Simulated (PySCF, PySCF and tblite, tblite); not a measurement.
# C₄H₆O₂: conformers and averaged spectra

Aim: find the conformers of C₄H₆O₂ (`O=C(O)C1CC1`), weigh them, and average their properties.

Computed with tblite 0.8.0 (tight binding) and PySCF 2.14.0 (DFT, with response routines of our own); each step states its level. Atoms count from 0 throughout.

## 1. The molecule as given

12 atoms, charge 0, multiplicity 1; geometry from: MMFF94s geometry.

Bonds of the start (Å): C1–C3 1.47, C1–O2 1.36, C3–C4 1.50, C3–C5 1.52, C3–H7 1.10, C4–C5 1.50, C4–H8 1.08, C4–H9 1.09, C5–H10 1.08, C5–H11 1.08, O0–C1 1.22, O2–H6 0.97.

## 2. GFN2-xTB relaxation, conformer 1

The job: settings as JSON, then the geometry in Å.

```
{"job": {"xc": "GFN2-xTB", "basis": "xTB", "kind": "relax"}, "charge": 0, "multiplicity": 1}
O      1.550300    -0.492100    -1.212500
C      1.293700    -0.080300    -0.096600
O      2.285100     0.180500     0.801800
C     -0.054800     0.168900     0.444400
C     -1.150600     0.688300    -0.435200
C     -1.214300    -0.726700     0.051000
H      3.096700    -0.020300     0.301100
H     -0.055500     0.525700     1.482300
H     -1.839600     1.404600    -0.022000
H     -0.931100     0.846900    -1.488200
H     -1.947900    -0.972900     0.808900
H     -1.030600    -1.523300    -0.661000
```

Launch:

```
OMP_NUM_THREADS=1 python ens_run.py task.json out
```

The driver reads the study from task.json and runs its stages one after another.

Log:

```text
step      E/eV     max force
  0    -537.14362    1.114
  1    -537.17214    1.069
  2    -537.18434    0.492
  3    -537.19086    0.312
  4    -537.19788    0.283
  5    -537.20252    0.264
  6    -537.20763    0.154
  7    -537.20996    0.099
  8    -537.21091    0.068
  9    -537.21138    0.060
 10    -537.21172    0.042
 11    -537.21192    0.038
 12    -537.21192    0.038
 13    -537.21200    0.031
 14    -537.21219    0.054
 15    -537.21225    0.057
 16    -537.21234    0.047
 17    -537.21257    0.042
 18    -537.21263    0.032
 19    -537.21273    0.032
 20    -537.21279    0.027
 21    -537.21288    0.033
 22    -537.21298    0.027
 23    -537.21305    0.022
 24    -537.21309    0.013
 25    -537.21311    0.012
 26    -537.21312    0.008
 27    -537.21313    0.005
 28    -537.21313    0.003
```

Hardware: 1 thread of Arm Neoverse V2, shared host.

Relaxing gained 0.070 eV and moved the atoms by 0.04 Å on average (rms).

GFN2-xTB relaxation, conformer 2:

The job: settings as JSON, then the geometry in Å.

```
{"job": {"xc": "GFN2-xTB", "basis": "xTB", "kind": "relax"}, "charge": 0, "multiplicity": 1}
O      2.040200     0.906100     0.713100
C      1.322400     0.028300     0.250600
O      1.817500    -0.926700    -0.562900
C     -0.103400    -0.130500     0.571400
C     -1.103700     0.871200     0.076200
C     -1.115700    -0.526100    -0.478600
H      2.752600    -0.680200    -0.672900
H     -0.268400    -0.508800     1.587700
H     -1.900900     1.165000     0.734800
H     -0.749700     1.668000    -0.570800
H     -1.922700    -1.186000    -0.184300
H     -0.767000    -0.681000    -1.490200
```

Log:

```text
step      E/eV     max force
  0    -536.95900    1.572
  1    -536.97676    2.024
  2    -537.00259    0.387
  3    -537.00706    0.297
  4    -537.01234    0.209
  5    -537.01490    0.198
  6    -537.01859    0.144
  7    -537.01983    0.080
  8    -537.02040    0.064
  9    -537.02077    0.061
 10    -537.02115    0.063
 11    -537.02154    0.063
 12    -537.02208    0.066
 13    -537.02281    0.077
 14    -537.02360    0.070
 15    -537.02425    0.061
 16    -537.02480    0.067
 17    -537.02547    0.082
 18    -537.02647    0.121
 19    -537.02789    0.137
 20    -537.02949    0.136
 21    -537.03072    0.099
 22    -537.03141    0.072
 23    -537.03202    0.078
 24    -537.03299    0.092
 25    -537.03454    0.172
 26    -537.03670    0.229
 27    -537.03906    0.217
 28    -537.04151    0.156
 29    -537.04410    0.147
 30    -537.04714    0.198
 31    -537.03226    1.410
 32    -537.05252    0.237
 33    -537.05620    0.202
 34    -537.06275    1.155
 35    -537.07196    0.157
 36    -537.07983    0.187
 37    -537.08005    1.597
 38    -537.09676    0.253
 39    -537.10367    0.258
 40    -537.09655    1.884
 41    -537.12047    0.253
 42    -537.12621    0.323
 43    -537.13349    0.904
 44    -537.13823    0.394
 45    -537.14239    0.192
 46    -537.15326    0.128
 47    -537.15973    0.606
 48    -537.16566    0.138
 49    -537.16998    0.153
 50    -537.17338    0.189
 51    -537.17560    0.114
 52    -537.17764    0.175
 53    -537.17958    0.100
 54    -537.18103    0.123
 55    -537.18234    0.157
 56    -537.18316    0.073
 57    -537.18364    0.040
 58    -537.18382    0.033
 59    -537.18382    0.033
 60    -537.18389    0.031
 61    -537.18404    0.025
 62    -537.18410    0.032
 63    -537.18418    0.036
 64    -537.18426    0.030
 65    -537.18434    0.025
 66    -537.18443    0.026
 67    -537.18455    0.029
 68    -537.18467    0.027
 69    -537.18476    0.023
 70    -537.18483    0.020
 71    -537.18488    0.021
 72    -537.18493    0.016
 73    -537.18495    0.010
 74    -537.18496    0.009
 75    -537.18497    0.010
 76    -537.18498    0.011
 77    -537.18499    0.009
 78    -537.18500    0.007
 79    -537.18501    0.007
 80    -537.18501    0.007
 81    -537.18502    0.006
 82    -537.18502    0.006
 83    -537.18503    0.005
 84    -537.18503    0.006
 85    -537.18504    0.009
 86    -537.18505    0.010
 87    -537.18506    0.010
 88    -537.18507    0.007
 89    -537.18508    0.006
 90    -537.18508    0.008
 91    -537.18509    0.008
 92    -537.18510    0.007
 93    -537.18510    0.009
 94    -537.18511    0.009
 95    -537.18512    0.006
 96    -537.18512    0.005
 97    -537.18512    0.004
```

The energy fell by 0.226 eV, and the atoms moved 0.60 Å (root mean square).

## 3. DFT optimisation, start 1: PBE0-D3(BJ)/def2-SVP

The job: settings as JSON, then the geometry in Å.

```
{"job": {"kind": "geom", "xc": "PBE0", "basis": "def2-SVP", "d3": "d3bj", "grid": 1, "maxiter": 40}, "charge": 0, "multiplicity": 1}
O      1.471409    -0.491959    -1.230587
C      1.260617    -0.092041    -0.114867
O      2.251737     0.171139     0.754451
C     -0.067598     0.170444     0.476138
C     -1.153426     0.681457    -0.440906
C     -1.211964    -0.718278     0.049692
H      3.056864     0.422949     0.275534
H     -0.030040     0.526377     1.495861
H     -1.839805     1.410767    -0.039707
H     -0.876996     0.841744    -1.471673
H     -1.939499    -0.984934     0.800412
H     -0.975070    -1.506330    -0.648494
```

Log:

```text
step      E/eV     max force
  0     -8324.35313   0.7924
  1     -8324.45315   0.9863
  2     -8324.48298   1.2934
  3     -8324.49441   0.4396
  4     -8324.50501   0.4389
  5     -8324.51119   0.1530
  6     -8324.51090   0.3417
  7     -8324.51356   0.0601
  8     -8324.51386   0.0283
  9     -8324.51395   0.0062
```

Wall time 42 s (1 thread of Arm Neoverse V2, shared host); peak memory 0.45 GiB.

Gain 0.161 eV; displacement 0.11 Å root mean square.

## 4. DFT optimisation, start 2: PBE0-D3(BJ)/def2-SVP

The job: settings as JSON, then the geometry in Å.

```
{"job": {"kind": "geom", "xc": "PBE0", "basis": "def2-SVP", "d3": "d3bj", "grid": 1, "maxiter": 40}, "charge": 0, "multiplicity": 1}
O      2.176203    -0.227606     1.231789
C      1.316474    -0.104392     0.397007
O      1.606650     0.008527    -0.911125
C     -0.131392    -0.062067     0.683814
C     -1.033892     0.813632    -0.152803
C     -1.105537    -0.662012    -0.302099
H      2.441679    -0.446279    -1.098380
H     -0.345147    -0.157659     1.739857
H     -1.832433     1.328418     0.358582
H     -0.571050     1.381896    -0.944138
H     -1.954972    -1.189864     0.102729
H     -0.690928    -1.102098    -1.195263
```

Log:

```text
step      E/eV     max force
  0     -8324.32475   0.8055
  1     -8324.41323   0.8765
  2     -8324.44852   0.8269
  3     -8324.43399   1.5178
  4     -8324.45775   0.3429
  5     -8324.46283   0.3741
  6     -8324.46490   0.1603
  7     -8324.46588   0.0741
  8     -8324.46657   0.1453
  9     -8324.46663   0.2267
 10     -8324.46688   0.0759
 11     -8324.46669   0.0463
 12     -8324.46674   0.0187
```

It took 53 s on 1 thread of Arm Neoverse V2, shared host; peak memory 0.46 GiB.

Gain 0.142 eV; displacement 0.11 Å root mean square.

## 5. Shieldings, conformer 1: WP04/pcSseg-1 in chloroform

The job: settings as JSON, then the geometry in Å.

```
{"job": {"xc": "WP04", "basis": "pcSseg-1", "solvent": "chloroform", "kind": "nmr", "pop": true}, "charge": 0, "multiplicity": 1}
O      1.458532    -0.393420    -1.233891
C      1.257369    -0.002481    -0.110733
O      2.249689     0.285539     0.741573
C     -0.080110     0.214207     0.487962
C     -1.175579     0.671936    -0.445298
C     -1.179805    -0.725364     0.052319
H      3.075086     0.112598     0.262820
H     -0.080852     0.579272     1.516466
H     -1.902534     1.381821    -0.043844
H     -0.879154     0.835644    -1.484374
H     -1.909254    -1.017276     0.811434
H     -0.887159    -1.511141    -0.648578
```

Log:

```text
coarse grid: 10240 points
cycle   1  E = -312.8697275969  dE =  1.030e+00  |g| = 1.295e+00  |ddm| = 3.106e+00
cycle   2  E = -312.2289947087  dE =  6.407e-01  |g| = 2.220e+00  |ddm| = 2.242e+00
cycle   3  E = -313.1215852248  dE = -8.926e-01  |g| = 4.447e-01  |ddm| = 1.737e+00
cycle   4  E = -313.1576292906  dE = -3.604e-02  |g| = 1.344e-01  |ddm| = 3.300e-01
cycle   5  E = -313.1601698974  dE = -2.541e-03  |g| = 4.717e-02  |ddm| = 8.590e-02
cycle   6  E = -313.1606483811  dE = -4.785e-04  |g| = 8.609e-03  |ddm| = 3.898e-02
cycle   7  E = -313.1606622596  dE = -1.388e-05  |g| = 2.976e-03  |ddm| = 7.467e-03
cycle   8  E = -313.1606641752  dE = -1.916e-06  |g| = 4.524e-04  |ddm| = 2.443e-03
final grid: 99480 points
cycle   9  E = -313.2412400978  dE = -5.232e-05  |g| = 9.054e-03  |ddm| = 3.074e-02
cycle  10  E = -313.2412046987  dE =  3.540e-05  |g| = 1.623e-02  |ddm| = 1.650e-02
cycle  11  E = -313.2412567264  dE = -5.203e-05  |g| = 2.444e-03  |ddm| = 1.082e-02
cycle  12  E = -313.2412578560  dE = -1.130e-06  |g| = 3.975e-04  |ddm| = 1.655e-03
cycle  13  E = -313.2412578762  dE = -2.023e-08  |g| = 2.161e-04  |ddm| = 3.407e-04
cycle  14  E = -313.2412578842  dE = -7.946e-09  |g| = 4.046e-05  |ddm| = 1.323e-04
cycle  15  E = -313.2412578845  dE = -3.247e-10  |g| = 1.087e-05  |ddm| = 3.458e-05
converged SCF energy = -313.2412578845

GIAO shielding tensors (ppm)
atom      isotropic    diamagn.    paramagn.     s11        s22        s33       span
  0 O      -46.389     406.681    -453.070   -255.036   -173.730    289.599    544.635
  1 C      -10.964     250.784    -261.748   -108.585     13.580     62.112    170.696
  2 O      108.831     393.754    -284.923    -55.572    142.454    239.612    295.184
  3 C      156.874     253.182     -96.307    118.967    139.650    212.006     93.039
  4 C      158.206     253.119     -94.913    129.100    157.672    187.844     58.744
  5 C      158.099     252.896     -94.797    128.917    157.660    187.721     58.804
  6 H       25.025      29.243      -4.217     20.109     21.506     33.461     13.352
  7 H       29.908      31.941      -2.033     23.471     28.680     37.574     14.103
  8 H       30.443      29.754       0.689     25.346     26.515     39.469     14.123
  9 H       30.463      31.224      -0.761     25.328     28.326     37.734     12.406
 10 H       30.443      29.802       0.641     25.350     26.509     39.470     14.121
 11 H       30.474      31.262      -0.789     25.354     28.332     37.735     12.382
```

Run time: 14 s. Hardware: 1 thread of Arm Neoverse V2, shared host; peak memory 0.69 GiB.

Key values: HOMO -9.36 eV, LUMO -2.19 eV; dipole 2.01 D.

The fields below are evaluated on a grid from the run's orbitals.

Frontier orbitals at WP04/pcSseg-1, with the share of their density that lies nearest to each atom:

| orbital | energy (eV) | lies on |
| --- | --- | --- |
| HOMO | -9.36 | O0 72 %; O2 10 %; C3 6 % |
| LUMO | -2.19 | C1 46 %; O0 23 %; O2 10 % |

ELF in a plane through or near 6 of the atoms.

Ten even steps from ' ' (0.00) to '@' (1.00):
```
                                                        
                                                        
                                                        
                        ..----                          
                        %%@@@@%%..                      
            ..--==::    @@@@@@@@::                      
            ::##%%##..  @@@@@@@@::                      
            --%%%%%%::  ##@@@@**..                      
        ::==**##==**==--**..::==::..                    
        ##%%@@@@++%%++**@@..--++++**==..                
        ##@@@@##::==..::##==--==##@@%%--..              
        ..==--  ..++##**--    ..++##**--..              
              ..**%%--##**..    ..::::..                
              ++%%%%==%%%%--                            
              --**%%%%%%##--                            
              ..--==++++==..                            
                    ....                                
                                                        
                                                        
                                                        
```
The map spans 11.4 Å across and 8.4 Å up, centred on the molecule. Atoms in the plane (x, y in Å): O0 (-1.4, -1.4), C1 (-1.3, -0.2), O2 (-2.3, 0.7), C3 (0.0, 0.5), H6 (-3.1, 0.1), H7 (0.0, 1.6).

log10 of the density (e/Å³) in the same plane.

Ten even steps from ' ' (-4.0) to '@' (2.3):
```
                                                        
                                                        
                        ........                        
                    ....::::::::..                      
            ..::::::::----====--::....                  
        ..::----====----==++++==--::::..                
        ::--==++++++====++****++==--::::..              
      ..----++**##**++++++******++==----::..            
      ::--==++##@@##**++**##%%**++++====--::..          
      ::==++**######******####******++==--::..          
      ::--==++++++**####**++++******++==--::..          
      ..::--====++**##**++++==++++**++==--::..          
        ..::--==++##%%##**======++++==--::::            
          ..::==++**%%##**====--==------::..            
            ::--==******++==------::::::..              
            ..--====++====--::::........                
              ..::--------::..                          
                ..........                              
                                                        
                                                        
```
The map spans 11.4 Å across and 8.4 Å up, centred on the molecule. Atoms in the plane (x, y in Å): O0 (-1.4, -1.4), C1 (-1.3, -0.2), O2 (-2.3, 0.7), C3 (0.0, 0.5), H6 (-3.1, 0.1), H7 (0.0, 1.6).

On the surface of density 0.002 e/bohr³ the electrostatic potential runs from -1.90 V near O0 to 2.33 V near H6.

## 6. Single-point energy, conformer 1: PBE0/def2-TZVP in chloroform

Changed since step 5:

```diff
@@ -1,2 +1,2 @@
-{"job": {"xc": "WP04", "basis": "pcSseg-1", "solvent": "chloroform", "kind": "nmr", "pop": true}, "charge": 0, "multiplicity": 1}
+{"job": {"xc": "PBE0", "basis": "def2-TZVP", "solvent": "chloroform", "kind": "sp"}, "charge": 0, "multiplicity": 1}
 O      1.458532    -0.393420    -1.233891
```

Log:

```text
coarse grid: 10240 points
cycle   1  E = -306.1240936044  dE =  1.064e+00  |g| = 9.081e-01  |ddm| = 2.652e+00
cycle   2  E = -305.8645067249  dE =  2.596e-01  |g| = 1.514e+00  |ddm| = 1.972e+00
cycle   3  E = -306.2636422924  dE = -3.991e-01  |g| = 2.244e-01  |ddm| = 1.400e+00
cycle   4  E = -306.2724201186  dE = -8.778e-03  |g| = 6.846e-02  |ddm| = 1.969e-01
cycle   5  E = -306.2731232990  dE = -7.032e-04  |g| = 1.908e-02  |ddm| = 5.357e-02
cycle   6  E = -306.2732011134  dE = -7.781e-05  |g| = 4.188e-03  |ddm| = 1.899e-02
cycle   7  E = -306.2732046119  dE = -3.498e-06  |g| = 1.022e-03  |ddm| = 3.950e-03
final grid: 99480 points
cycle   8  E = -306.2630946050  dE = -5.175e-05  |g| = 1.111e-02  |ddm| = 6.148e-02
cycle   9  E = -306.2630592820  dE =  3.532e-05  |g| = 1.766e-02  |ddm| = 1.711e-02
cycle  10  E = -306.2631182136  dE = -5.893e-05  |g| = 1.992e-03  |ddm| = 1.085e-02
cycle  11  E = -306.2631189240  dE = -7.105e-07  |g| = 4.247e-04  |ddm| = 1.639e-03
cycle  12  E = -306.2631189518  dE = -2.783e-08  |g| = 1.645e-04  |ddm| = 4.035e-04
cycle  13  E = -306.2631189568  dE = -5.007e-09  |g| = 3.052e-05  |ddm| = 1.228e-04
cycle  14  E = -306.2631189570  dE = -1.769e-10  |g| = 6.762e-06  |ddm| = 2.922e-05
converged SCF energy = -306.2631189570
```

Run time: 11 s. Hardware: 1 thread of Arm Neoverse V2, shared host; peak memory 0.88 GiB.

Key values: HOMO -8.22 eV, LUMO 0.20 eV; dipole 2.01 D.

## 7. Shieldings, conformer 2: WP04/pcSseg-1 in chloroform

The job: settings as JSON, then the geometry in Å.

```
{"job": {"xc": "WP04", "basis": "pcSseg-1", "solvent": "chloroform", "kind": "nmr", "pop": false}, "charge": 0, "multiplicity": 1}
O      2.178878    -0.262776     1.205579
C      1.313304    -0.168996     0.374744
O      1.585103    -0.125293    -0.942767
C     -0.135024    -0.083978     0.669317
C     -1.022500     0.808926    -0.167139
C     -1.146085    -0.666074    -0.289872
H      2.548952    -0.183356    -1.020026
H     -0.338546    -0.152590     1.739311
H     -1.798986     1.363411     0.365253
H     -0.543890     1.351584    -0.985302
H     -2.012436    -1.162425     0.153886
H     -0.753115    -1.137939    -1.193015
```

Log:

```text
coarse grid: 10240 points
cycle   1  E = -312.8682943780  dE =  1.025e+00  |g| = 1.294e+00  |ddm| = 3.112e+00
cycle   2  E = -312.2534313797  dE =  6.149e-01  |g| = 2.194e+00  |ddm| = 2.263e+00
cycle   3  E = -313.1221341195  dE = -8.687e-01  |g| = 4.264e-01  |ddm| = 1.739e+00
cycle   4  E = -313.1551870294  dE = -3.305e-02  |g| = 1.365e-01  |ddm| = 3.414e-01
cycle   5  E = -313.1579175422  dE = -2.731e-03  |g| = 4.581e-02  |ddm| = 8.976e-02
cycle   6  E = -313.1583657500  dE = -4.482e-04  |g| = 8.210e-03  |ddm| = 3.730e-02
cycle   7  E = -313.1583780078  dE = -1.226e-05  |g| = 2.882e-03  |ddm| = 6.912e-03
cycle   8  E = -313.1583797936  dE = -1.786e-06  |g| = 4.650e-04  |ddm| = 2.302e-03
final grid: 99480 points
cycle   9  E = -313.2400365177  dE = -5.309e-05  |g| = 8.780e-03  |ddm| = 2.947e-02
cycle  10  E = -313.2400033436  dE =  3.317e-05  |g| = 1.571e-02  |ddm| = 1.630e-02
cycle  11  E = -313.2400519424  dE = -4.860e-05  |g| = 2.417e-03  |ddm| = 1.100e-02
cycle  12  E = -313.2400530238  dE = -1.081e-06  |g| = 3.791e-04  |ddm| = 1.578e-03
cycle  13  E = -313.2400530407  dE = -1.691e-08  |g| = 2.075e-04  |ddm| = 3.013e-04
cycle  14  E = -313.2400530485  dE = -7.711e-09  |g| = 3.865e-05  |ddm| = 1.413e-04
cycle  15  E = -313.2400530488  dE = -3.000e-10  |g| = 1.072e-05  |ddm| = 3.441e-05
converged SCF energy = -313.2400530488

GIAO shielding tensors (ppm)
atom      isotropic    diamagn.    paramagn.     s11        s22        s33       span
  0 O      -85.460     403.584    -489.044   -335.806   -177.003    256.428    592.234
  1 C       -8.949     249.190    -258.139   -116.905     25.121     64.936    181.841
  2 O      127.401     395.942    -268.542    -31.964    161.704    252.462    284.427
  3 C      154.533     252.506     -97.973    113.515    132.961    217.124    103.609
  4 C      159.107     252.714     -93.607    130.423    157.466    189.433     59.010
  5 C      159.495     252.955     -93.460    131.152    157.508    189.826     58.674
  6 H       25.553      29.751      -4.198     20.589     21.943     34.126     13.537
  7 H       30.075      31.380      -1.305     23.734     28.372     38.119     14.384
  8 H       30.436      29.526       0.910     25.282     26.545     39.481     14.199
  9 H       30.330      30.913      -0.583     25.004     28.473     37.514     12.510
 10 H       30.448      29.442       1.006     25.277     26.566     39.502     14.225
 11 H       30.289      30.860      -0.571     24.922     28.443     37.501     12.579
```

It took 9.6 s on 1 thread of Arm Neoverse V2, shared host; peak memory 0.7 GiB.

Key values: HOMO -9.15 eV, LUMO -2.20 eV; dipole 2.66 D.

## 8. Single-point energy, conformer 2: PBE0/def2-TZVP in chloroform

Changed since step 7:

```diff
@@ -1,2 +1,2 @@
-{"job": {"xc": "WP04", "basis": "pcSseg-1", "solvent": "chloroform", "kind": "nmr", "pop": false}, "charge": 0, "multiplicity": 1}
+{"job": {"xc": "PBE0", "basis": "def2-TZVP", "solvent": "chloroform", "kind": "sp"}, "charge": 0, "multiplicity": 1}
 O      2.178878    -0.262776     1.205579
```

Log:

```text
coarse grid: 10240 points
cycle   1  E = -306.1227965070  dE =  1.059e+00  |g| = 9.085e-01  |ddm| = 2.623e+00
cycle   2  E = -305.8701504397  dE =  2.526e-01  |g| = 1.504e+00  |ddm| = 2.692e+00
cycle   3  E = -306.2624825035  dE = -3.923e-01  |g| = 2.190e-01  |ddm| = 2.068e+00
cycle   4  E = -306.2708519128  dE = -8.369e-03  |g| = 7.000e-02  |ddm| = 1.953e-01
cycle   5  E = -306.2716149411  dE = -7.630e-04  |g| = 1.830e-02  |ddm| = 6.795e-02
cycle   6  E = -306.2716862608  dE = -7.132e-05  |g| = 4.067e-03  |ddm| = 1.943e-02
cycle   7  E = -306.2716894620  dE = -3.201e-06  |g| = 1.001e-03  |ddm| = 3.965e-03
final grid: 99480 points
cycle   8  E = -306.2617081817  dE = -5.048e-05  |g| = 1.105e-02  |ddm| = 5.994e-02
cycle   9  E = -306.2616724468  dE =  3.573e-05  |g| = 1.767e-02  |ddm| = 1.956e-02
cycle  10  E = -306.2617309409  dE = -5.849e-05  |g| = 2.123e-03  |ddm| = 1.428e-02
cycle  11  E = -306.2617317383  dE = -7.974e-07  |g| = 3.984e-04  |ddm| = 1.916e-03
cycle  12  E = -306.2617317616  dE = -2.328e-08  |g| = 1.461e-04  |ddm| = 3.057e-04
cycle  13  E = -306.2617317657  dE = -4.089e-09  |g| = 3.195e-05  |ddm| = 1.131e-04
cycle  14  E = -306.2617317659  dE = -2.055e-10  |g| = 5.249e-06  |ddm| = 3.283e-05
converged SCF energy = -306.2617317659
```

Run time: 11 s. Hardware: 1 thread of Arm Neoverse V2, shared host; peak memory 0.88 GiB.

In short: HOMO -8.00 eV, LUMO 0.20 eV; dipole 2.66 D.

[end of part 1 of 2]
